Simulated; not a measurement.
**ZrGa3: from a trial structure to a relaxed crystal**

The calculation used DFT PBE, scalar-relativistic, plane waves, PAW. Cutoff 420 eV, Γ-centred k mesh, Gaussian smearing, no spin polarisation in the final step.

A relaxed cell is given with its space group left out.

```xyz
4
Lattice="4.1267 0.0000 0.0000 0.0000 4.1267 0.0000 0.0000 0.0000 4.1267" Properties=species:S:1:pos:R:3 pbc="T T T"
Zr    0.0000    0.0000    0.0000
Ga    0.0000    2.0633    2.0633
Ga    2.0633    0.0000    2.0633
Ga    2.0633    2.0633    0.0000
```

The zero of energy is the elements' standard structures at the same level; no fitted shifts are applied.

Problem. What space group does it have?

Solution. Pm-3m (No. 221). Conventional cell: a = 4.127 Å. Around Zr lie 12 Ga at 2.92 Å; Ga is coordinated by 4 Zr at 2.92 Å and 8 Ga at 2.92 Å.

Problem. How far does it lie from the elements in energy?

Solution. -0.45 eV/atom.

Problem. Is it a metal?

Solution. Yes, bands cross the Fermi level on the 12×12×12 mesh.

The final run used a 12×12×12 mesh on its 4-atom cell and 0.10 eV smearing. The k mesh leaves about 4 meV/atom of noise in metals. The cell came from a trial start, so ZrGa3 may not exist in this structure.

Cost: 3 runs of about 0.73 core-minutes in all, on Intel Xeon (Skylake/Cascade Lake) (shared hosts).